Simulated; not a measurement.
Input (B2GP-PLYP/def2-TZVPD):

Input:
```yaml
crystal:
  periodic: [false, false, false]
  atoms:
    - {symbol: P, position_ang: [-0.00494663, -0.00315703, 0.11662516]}
    - {symbol: H, position_ang: [0.03811855, 1.04938416, -0.84687971]}
    - {symbol: H, position_ang: [0.03608089, -1.00202865, -0.90249773]}
basis:
  gaussian:
    orbitals: def2-TZVPD
hamiltonian:
  xc: {name: B2GP-PLYP}
total_charge: 1
magnetization: {spin_polarized: false}
correlation: {electrons: outside_noble_gas}
```

Output:

```
Functional definition: B2GP-PLYP
integrals: 0.01 GiB planned
415 factors; integrals over basis functions are off by at most 5.4e-4 eV
mean field: 0.12 GiB planned
mean field evaluation 1: about -9304.2233 eV, gradient 8.6e0 eV
mean field evaluation 2: about -9304.2250 eV, gradient 8.6e0 eV
mean field evaluation 4: about -9304.4084 eV, gradient 4.7e-1 eV
mean field evaluation 8: about -9304.4093 eV, gradient 2.8e-3 eV
mean field evaluation 16: about -9304.4093 eV, gradient 4.6e-7 eV
mean field -9304.40929116 eV, -341.9307346950 hartree, gradient 4.6e-7 eV, S^2 0.000000; 0 other end points of the search recorded, 0 dependent functions left out; unrestricted orbitals would lower it
5 core orbitals not correlated
reference -9304.40937220 eV, -341.9307376730 hartree; 3, 3 occupied and 53, 53 virtual orbitals, 415 factors
second order -3.69588275 eV of doubles, -0.00000000 eV of singles
Total energy: -9305.73988999 eV, -341.9796332999 hartree
```
